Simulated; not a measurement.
Input for the program: R-PBE/def2-TZVPPD on SiH4 (SMILES [SiH4]) with ghost functions. Files ending in .json are basis or fitting sets from the Basis Set Exchange.

Input:
```yaml
crystal:
  periodic: [false, false, false]
  atoms:
    - {symbol: Si, position_ang: [-0.03857794, 0.13558998, 3.06351546]}
    - {symbol: H, position_ang: [0.04706272, -1.01661469, 2.12283321]}
    - {symbol: H, position_ang: [1.04912552, 1.08375130, 2.74879942]}
    - {symbol: H, position_ang: [0.11493499, -0.39663436, 4.43364780]}
    - {symbol: H, position_ang: [-1.35700447, 0.78090115, 2.90078370]}
basis:
  gaussian:
    orbitals: def2-TZVPPD.json
    ghost_atoms:
      - {symbol: F, position_ang: [-0.20220298, -0.42935252, -0.46784282]}
      - {symbol: H, position_ang: [-0.10078953, -0.77048519, 0.39115753]}
hamiltonian:
  xc: {name: PBE}
scf: {lower_state_search: off}
```

The head of its log:

```
WARN dft: RAYON_NUM_THREADS=2 ignored (pool sized by the plan → 2); use --threads N
Functional definition: PBE
these checks for a lower state are left out or cut short: stability, starts, cluster_reference, orbital_swaps, neighbouring_geometries, increment
integrals: 0.06 GiB planned
785 factors; their error is unknown
mean field: 0.53 GiB planned
mean field evaluation 1: about -7937.2989 eV, gradient 1.4e1 eV
mean field evaluation 2: about -7937.9143 eV, gradient 8.1e0 eV
```

Question: Give the final energy of this run.

Answer: -291.7216 hartree.
